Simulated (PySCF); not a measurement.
Match the calculated data to a structure.

All candidates are C4H8O.

* Rotational structure: rotational constants A, B, C: 7.198, 7.015, 4.036 GHz [GFN2-xTB]
* Dipole: 1.85 D [PBE0/def2-SVPD]
* UV, strongest line: among the 8 lowest singlet transitions: S5 at 8.09 eV (153 nm, f = 0.015) [TDDFT PBE0/def2-SVPD]
* UV, first state: lowest singlet excitation: 6.60 eV (188 nm, f = 0.011) [TDDFT PBE0/def2-SVPD]
* Polarisability: 50.4 au [PBE0/def2-SVPD]
* Triplet: lowest triplet excitation (Tamm–Dancoff): 6.49 eV [TDA PBE0/def2-SVPD]

Gas-phase values; electronic properties from PySCF, density fitting. Levels stand in brackets. The structure is a single GFN2-xTB conformer in the gas phase; no vibrational or solvent corrections.

Task: Which candidate is it?
A. `C/C=C\CO` ((Z)-2-buten-1-ol)
B. `CC(C)C=O` (isobutyraldehyde)
C. `CCC(C)=O` (2-butanone)
D. `C1CCOC1` (tetrahydrofuran)

Result: D. It is `C1CCOC1`. Numbering: `[CH2:1]1[CH2:2][CH2:3][O:4][CH2:5]1`. Its formula, C4H8O, gives 1 degree of unsaturation: 1 ring and 0 π bonds in the structure found. The optimised geometry has point group C2 and is an asymmetric top.

The others, at the same levels:
- `CC(C)C=O` fails: its computed lowest singlet excitation is 4.29 eV (289 nm, f = 0.000) (against 6.60 eV), lowest triplet excitation (Tamm–Dancoff) is 3.64 eV (against 6.49 eV) and static isotropic polarisability is 52.8 au (against 50.4 au).
- `C/C=C\CO` fails: its computed lowest triplet excitation (Tamm–Dancoff) is 4.28 eV (against 6.49 eV), static isotropic polarisability is 55.5 au (against 50.4 au) and rotational constant A is 15.164 GHz (against 7.198 GHz).
- `CCC(C)=O` fails: its computed lowest singlet excitation is 4.54 eV (273 nm, f = 0.000) (against 6.60 eV), lowest triplet excitation (Tamm–Dancoff) is 3.93 eV (against 6.49 eV) and strongest line among the 8 lowest singlet transitions is S8 at 8.44 eV (147 nm, f = 0.025) (against S5 at 8.09 eV).

Each candidate is one conformer, not necessarily the lowest. The conformers computed, where there is a choice (atom-mapped SMILES and torsion angles):
- `[CH3:1][CH:2]([CH3:3])[CH:4]=[O:5]`: C1–C2–C4–O5 122°
- `[CH3:1]/[CH:2]=[CH:3]\[CH2:4][OH:5]`: C2–C3–C4–O5 -167°, H–O5–C4–C3 56°
- `[CH3:1][CH2:2][C:3]([CH3:4])=[O:5]`: C1–C2–C3–C4 169°

Run times: 4 timed runs behind this (TDDFT PBE0/def2-SVPD; inputs of 13 atoms) took 14 to 19 s of wall time each, on one thread of Intel Xeon Platinum 8259CL (where recorded). Some hosts were shared with other jobs.
